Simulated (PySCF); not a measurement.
# Which functional comes closest?

Molecule: SMILES CCC[N+](=O)[O-], C3H7NO2.

Geometry:
```csv
atom,x (Å),y (Å),z (Å)
C1,-1.393,0.284,0.561
C2,-0.422,-0.791,0.099
C3,0.692,-0.267,-0.780
N4,1.598,0.688,-0.056
O5,1.792,0.491,1.121
O6,2.098,1.568,-0.715
H7,-2.211,-0.154,1.150
H8,-1.842,0.817,-0.293
H9,-0.888,1.025,1.199
H10,-0.952,-1.564,-0.481
H11,0.029,-1.298,0.966
H12,0.336,0.283,-1.660
H13,1.360,-1.073,-1.120
```

Geometry PBE0-D3(BJ)/def2-SVP throughout; GIAO in PySCF, gas phase, one conformer, non-relativistic; equivalent atoms averaged; basis pcSseg-1.

Reference values (measured; solution, not stated per compound (mostly CDCl3 or CCl4); Pretsch, Buehlmann, Badertscher, Structure Determination of Organic Compounds, 4th ed. (2009)): δ(C3) = 77.4 ppm, δ(C2) = 21.2 ppm, δ(C1) = 10.8 ppm, δ(H12/H13) = 4.28 ppm, δ(H10/H11) = 2.01 ppm, δ(H7/H8/H9) = 1.03 ppm. Computed shifts are taken against TMS, calculated as an isolated molecule at each level.

**Question.** How do the functionals KT2, KT3, B97-D, B3LYP, PBE0, mPW1PW91 perform against the reference? Times are CPU seconds on 1 thread of an Arm Neoverse V1, shared host; the GGAs took longer than the global hybrids here, which isn't the general rule, and the cause wasn't traced.

**Answer.** 
```csv
functional,kind,C3,C2,C1,H12/H13,H10/H11,H7/H8/H9,mean abs. error C,mean abs. error H,core-s
KT2,GGA,75.5,23.5,12.7,4.02,1.83,0.98,2.0,0.16,17
KT3,GGA,74.0,24.0,13.5,3.97,1.84,0.98,3.0,0.18,17
B97-D,GGA,76.5,23.9,13.4,4.04,1.85,1.01,2.1,0.14,17
B3LYP,global hybrid,78.5,23.1,12.8,4.01,1.83,1.00,1.7,0.16,9.6
PBE0,global hybrid,77.0,21.8,12.2,4.00,1.82,0.98,0.8,0.17,9.4
mPW1PW91,global hybrid,77.1,21.9,12.4,4.00,1.81,0.98,0.9,0.18,9.7
```

For 13C the closest is PBE0 (0.8 ppm, with mPW1PW91 practically level) and the furthest KT3 (3.0 ppm).

For 1H the closest is B97-D (0.14 ppm, with B3LYP, KT2 practically level) and the furthest mPW1PW91 (0.18 ppm). One molecule is a small sample, and vibrational and solvent effects are absent from the calculation.
